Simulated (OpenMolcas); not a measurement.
**A workflow on C2F4 (tetrafluoroethylene)**

Aim: a series of 9 runs (HF/ANO-RCC-VDZ, CASSCF(6,5)/ANO-RCC-VDZ, CASPT2[IPEA 0](6,5)/ANO-RCC-VDZ, CASPT2[IPEA 0.1](6,5)/ANO-RCC-VDZ, CASPT2[IPEA 0.2](6,5)/ANO-RCC-VDZ, CASPT2(6,5)/ANO-RCC-VDZ, CASPT2[IPEA 0.3](6,5)/ANO-RCC-VDZ, CASPT2[IPEA 0.4](6,5)/ANO-RCC-VDZ, and more) of C2F4 (tetrafluoroethylene). 

Program for the calculation: OpenMolcas 26.06.

## Step 1: The structure to begin with

C2F4 has 6 atoms, charge 0, and is taken as a singlet. SMILES: `FC(F)=C(F)F`. The coordinates come from a PBE0-D4/def2-TZVP relaxation.

Bond lengths: F1–C2 1.310 Å, C2–F3 1.310 Å, C2–C4 1.320 Å, C4–F5 1.310 Å, C4–F6 1.310 Å. Angles: F1–C2–F3 113.3°, F1–C2–C4 123.4°, F3–C2–C4 123.4°, C2–C4–F5 123.4°, C2–C4–F6 123.4°, F5–C4–F6 113.3°.

## Step 2: The energy at HF/ANO-RCC-VDZ (DKH2, RICD fitting) (run 1)

File step1.input:

```
&gateway
coord
6
bohr
F      2.20946778    -2.14389429    -1.33792610
C      0.38266954    -1.20980266     0.04856596
F     -0.63778257    -2.87351755     1.57281905
C     -0.35602440     1.16936253    -0.07766774
F      0.66423873     2.83326638    -1.60173186
F     -2.18301162     2.10345415     1.30882431
basis = ANO-RCC-VDZ
group = NoSym
ricd
&seward
&scf
prorbitals = 0
```

Started as:

```console
export MOLCAS_MEM=1860
pymolcas step1.input > step1.log
```

Standard output:

```text
--- Start Module: gateway ---
[...]
--- Stop Module: gateway /rc=_RC_ALL_IS_WELL_ ---
--- Start Module: seward ---
[...]
      Basis functions           54
--- Stop Module: seward /rc=_RC_ALL_IS_WELL_ ---
[...]
--- Start Module: scf ---
[...]
       Convergence after  11 Iterations
[...]
::    Total SCF energy                               -473.7867856839
[...]
      Total spin, S                                     0.0000000000
[...]
      Total electronic charge=   48.000000
      Total            charge=   -0.000000
[...]
      Dipole Moment (debye):
      Origin of the operator (angstrom)=    0.0070   -0.0107   -0.0077
                   X=  4.8149E-04               Y= -2.4833E-04               Z= -3.2522E-04           Total=  6.3187E-04
      Quadrupole Moment (debye*angstrom):
[...]
--- Stop Module: scf /rc=_RC_ALL_IS_WELL_ ---
[...]
```

It took 2.8 s on 1 thread of Arm Neoverse V1, shared host; peak memory 0.081 GiB.

## Step 3: A single-point energy at CASSCF(6,5)/ANO-RCC-VDZ (DKH2, RICD fitting) (run 2)

File step2.input:

```
&GATEWAY
  Coord
  6
  bohr
  F      2.20946778    -2.14389429    -1.33792610
  C      0.38266954    -1.20980266     0.04856596
  F     -0.63778257    -2.87351755     1.57281905
  C     -0.35602440     1.16936253    -0.07766774
  F      0.66423873     2.83326638    -1.60173186
  F     -2.18301162     2.10345415     1.30882431
  Basis=ANO-RCC-VDZ
  Group=NoSym
  RICD

&SEWARD

&RASSCF
  FileOrb=$CurrDir/step1.ScfOrb
  Spin=1
  Nactel=6 0 0
  Inactive=21
  Ras2=5
  OrbListing=Nothing
  OrbAppear=Compact
```

Started as:

```console
export MOLCAS_MEM=1860
pymolcas step2.input > step2.log
```

Standard output:

```text
--- Start Module: gateway ---
[...]
--- Stop Module: gateway /rc=_RC_ALL_IS_WELL_ ---
--- Start Module: seward ---
[...]
      Basis functions           54
--- Stop Module: seward /rc=_RC_ALL_IS_WELL_ ---
[...]
--- Start Module: rasscf ---
[...]
      Number of active orbitals                  5
[...]
      Spin quantum number                      0.0
[...]
      Active orbitals                            5
[...]
      Number of CSFs                            50
[...]
      Number of root(s) required                 1
[...]
      Convergence after 29 iterations
[...]
      printout of CI-coefficients larger than  0.05 for root  1
      energy=    -473.851649
      conf/sym  11111     Coeff  Weight
             1  22200  -0.97380 0.94828
             3  22020   0.18996 0.03609
            10  2udud   0.09032 0.00816
            11  2uudd   0.05224 0.00273
            26  20202   0.05646 0.00319
      Natural orbitals and occupation numbers for root  1
      sym 1:   1.999416   1.981620   1.914738   0.084735   0.019490
      ************************************************************************************************************************
      *                                                    Final results                                                     *
[...]
::    RASSCF root number  1 Total energy:   -473.85164890
[...]
      Total electronic charge=   48.000000
      Total            charge=   -0.000000
[...]
      Dipole Moment (debye):
      Origin of the operator (angstrom)=    0.0070   -0.0107   -0.0077
                   X=  4.7815E-04               Y= -2.4252E-04               Z= -3.1672E-04           Total=  6.2270E-04
      Quadrupole Moment (debye*angstrom):
[...]
--- Stop Module: rasscf /rc=_RC_ALL_IS_WELL_ ---
[...]
```

Wall time 4.2 s (1 thread of Arm Neoverse V1, shared host); peak memory 0.083 GiB.

Runs 3 to 7 aren't shown in full; the table further down has their settings and results.

## Step 4: A single-point energy at CASPT2[IPEA 0.4](6,5)/ANO-RCC-VDZ (DKH2, RICD fitting, ipea shift 0.4 Eh, pt2 variant SS) (run 8)

File step8.input:

```
* C2F4 CASPT2

&GATEWAY
 Coord
 6
 bohr
 F      2.20946778    -2.14389429    -1.33792610
 C      0.38266954    -1.20980266     0.04856596
 F     -0.63778257    -2.87351755     1.57281905
 C     -0.35602440     1.16936253    -0.07766774
 F      0.66423873     2.83326638    -1.60173186
 F     -2.18301162     2.10345415     1.30882431
 Basis=ANO-RCC-VDZ
 Group=NoSym
 RICD

&SEWARD

&RASSCF
 FileOrb=$CurrDir/step2.RasOrb
 Spin=1
 Nactel=6 0 0
 Inactive=21
 Ras2=5
 OrbListing=Nothing
 OrbAppear=Compact

&CASPT2
 IPEA=0.4
 Imaginary=0.2
```

Started as:

```console
export MOLCAS_MEM=1860
pymolcas step8.input > step8.log
```

Standard output:

```text
--- Start Module: gateway ---
[...]
--- Stop Module: gateway /rc=_RC_ALL_IS_WELL_ ---
[...]
      Basis functions           54
[...]
--- Start Module: rasscf ---
[...]
      Number of active orbitals                  5
[...]
      Spin quantum number                      0.0
[...]
      Active orbitals                            5
[...]
      Number of CSFs                            50
[...]
      Number of root(s) required                 1
[...]
      Convergence after  4 iterations
[...]
      printout of CI-coefficients larger than  0.05 for root  1
      energy=    -473.851649
      conf/sym  11111     Coeff  Weight
             1  22200  -0.97380 0.94828
             3  22020   0.18996 0.03609
            10  2udud   0.09032 0.00816
            11  2uudd   0.05224 0.00273
            26  20202   0.05646 0.00319
      Natural orbitals and occupation numbers for root  1
      sym 1:   1.999416   1.981620   1.914738   0.084735   0.019490
      ************************************************************************************************************************
      *                                                    Final results                                                     *
[...]
::    RASSCF root number  1 Total energy:   -473.85164890
[...]
      Total electronic charge=   48.000000
      Total            charge=   -0.000000
[...]
      Dipole Moment (debye):
      Origin of the operator (angstrom)=    0.0070   -0.0107   -0.0077
                   X=  4.8374E-04               Y= -2.3891E-04               Z= -3.2318E-04           Total=  6.2891E-04
      Quadrupole Moment (debye*angstrom):
[...]
--- Stop Module: rasscf /rc=_RC_ALL_IS_WELL_ ---
--- Start Module: caspt2 ---
[...]
      E2 (Variational):          -0.5532248351
      Total energy:            -474.4048737323
[...]
      Reference weight:           0.85566
[...]
::    CASPT2 Root  1     Total energy:   -474.40487373
[...]
--- Stop Module: caspt2 /rc=_RC_ALL_IS_WELL_ ---
[...]
```

It took 3.3 s on 1 thread of Arm Neoverse V1, shared host; peak memory 0.083 GiB.

## Step 5: A single-point energy at CASPT2[IPEA 0.5](6,5)/ANO-RCC-VDZ (DKH2, RICD fitting, ipea shift 0.5 Eh, pt2 variant SS) (run 9)

File step9.inp:

```
>>> EXPORT MOLCAS_PRINT=2

&gateway
 coord
 6
 bohr
 F      2.20946778    -2.14389429    -1.33792610
 C      0.38266954    -1.20980266     0.04856596
 F     -0.63778257    -2.87351755     1.57281905
 C     -0.35602440     1.16936253    -0.07766774
 F      0.66423873     2.83326638    -1.60173186
 F     -2.18301162     2.10345415     1.30882431
 basis = ANO-RCC-VDZ
 group = NoSym
 ricd

&seward

&rasscf
 fileorb = $CurrDir/step2.RasOrb
 spin = 1
 nactel = 6 0 0
 inactive = 21
 ras2 = 5
 orblisting = Nothing
 orbappear = Compact

&caspt2
 ipea = 0.5
 imaginary = 0.2
```

Started as:

```console
export MOLCAS_MEM=1860
pymolcas step9.inp > step9.log
```

Standard output:

```text
--- Start Module: gateway ---
[...]
--- Stop Module: gateway /rc=_RC_ALL_IS_WELL_ ---
[...]
      Basis functions           54
[...]
--- Start Module: rasscf ---
[...]
      Number of active orbitals                  5
[...]
      Spin quantum number                      0.0
[...]
      Active orbitals                            5
[...]
      Number of CSFs                            50
[...]
      Number of root(s) required                 1
[...]
      Convergence after  4 iterations
[...]
      printout of CI-coefficients larger than  0.05 for root  1
      energy=    -473.851649
      conf/sym  11111     Coeff  Weight
             1  22200  -0.97380 0.94828
             3  22020   0.18996 0.03609
            10  2udud   0.09032 0.00816
            11  2uudd   0.05224 0.00273
            26  20202   0.05646 0.00319
      Natural orbitals and occupation numbers for root  1
      sym 1:   1.999416   1.981620   1.914738   0.084735   0.019490
      ************************************************************************************************************************
      *                                                    Final results                                                     *
[...]
::    RASSCF root number  1 Total energy:   -473.85164890
[...]
      Total electronic charge=   48.000000
      Total            charge=   -0.000000
[...]
      Dipole Moment (debye):
      Origin of the operator (angstrom)=    0.0070   -0.0107   -0.0077
                   X=  4.8374E-04               Y= -2.3891E-04               Z= -3.2318E-04           Total=  6.2891E-04
      Quadrupole Moment (debye*angstrom):
[...]
--- Stop Module: rasscf /rc=_RC_ALL_IS_WELL_ ---
--- Start Module: caspt2 ---
[...]
      E2 (Variational):          -0.5529566755
      Total energy:            -474.4046055727
[...]
      Reference weight:           0.85580
[...]
::    CASPT2 Root  1     Total energy:   -474.40460557
[...]
--- Stop Module: caspt2 /rc=_RC_ALL_IS_WELL_ ---
[...]
```

Run time: 3.3 s. Hardware: 1 thread of Arm Neoverse V1, shared host; peak memory 0.083 GiB.

## Step 6: The series

| run | level | active rule | inactive | number of roots | energy (Eh) | dipole moment (D) of the reference | wall time |
| --- | --- | --- | --- | --- | --- | --- | --- |
| 1 | HF/ANO-RCC-VDZ (DKH2, RICD fitting) | – | – | – | -473.786786 | 0.00 | 2.8 s |
| 2 | CASSCF(6,5)/ANO-RCC-VDZ (DKH2, RICD fitting) | frontier window | 21 | 1 | -473.851649 | 0.00 | 4.2 s |
| 3 | CASPT2[IPEA 0](6,5)/ANO-RCC-VDZ (DKH2, RICD fitting, ipea shift 0 Eh, pt2 variant SS) | frontier window | 21 | 1 | -474.406142 | 0.00 | 3.3 s |
| 4 | CASPT2[IPEA 0.1](6,5)/ANO-RCC-VDZ (DKH2, RICD fitting, ipea shift 0.1 Eh, pt2 variant SS) | frontier window | 21 | 1 | -474.405736 | 0.00 | 3.3 s |
| 5 | CASPT2[IPEA 0.2](6,5)/ANO-RCC-VDZ (DKH2, RICD fitting, ipea shift 0.2 Eh, pt2 variant SS) | frontier window | 21 | 1 | -474.405434 | 0.00 | 3.3 s |
| 6 | CASPT2(6,5)/ANO-RCC-VDZ (DKH2, RICD fitting, ipea shift 0.25 Eh, pt2 variant SS) | frontier window | 21 | 1 | -474.405290 | 0.00 | 3.3 s |
| 7 | CASPT2[IPEA 0.3](6,5)/ANO-RCC-VDZ (DKH2, RICD fitting, ipea shift 0.3 Eh, pt2 variant SS) | frontier window | 21 | 1 | -474.405149 | 0.00 | 3.6 s |
| 8 | CASPT2[IPEA 0.4](6,5)/ANO-RCC-VDZ (DKH2, RICD fitting, ipea shift 0.4 Eh, pt2 variant SS) | frontier window | 21 | 1 | -474.404874 | 0.00 | 3.3 s |
| 9 | CASPT2[IPEA 0.5](6,5)/ANO-RCC-VDZ (DKH2, RICD fitting, ipea shift 0.5 Eh, pt2 variant SS) | frontier window | 21 | 1 | -474.404606 | 0.00 | 3.3 s |

## Step 7: Outcome

```
                                                                quantity          value
                  run 9, CASPT2[IPEA 0.5](6,5)/ANO-RCC-VDZ: total energy  -474.40461 Eh
run 9, CASPT2[IPEA 0.5](6,5)/ANO-RCC-VDZ: dipole moment (CASSCF density)         0.00 D
```

What this shows: Below the HF energy at the same shape and in the same basis (ANO-RCC-VDZ): CASSCF(6,5) -64.9 mEh; CASPT2[IPEA 0](6,5) -619.4 mEh; CASPT2[IPEA 0.1](6,5) -618.9 mEh; CASPT2[IPEA 0.2](6,5) -618.6 mEh; CASPT2(6,5) -618.5 mEh; CASPT2[IPEA 0.3](6,5) -618.4 mEh; CASPT2[IPEA 0.4](6,5) -618.1 mEh; CASPT2[IPEA 0.5](6,5) -617.8 mEh. Active-space methods hold only the correlation inside their space unless a perturbation or CI step follows. All runs together took 31 s, the longest 4.2 s.
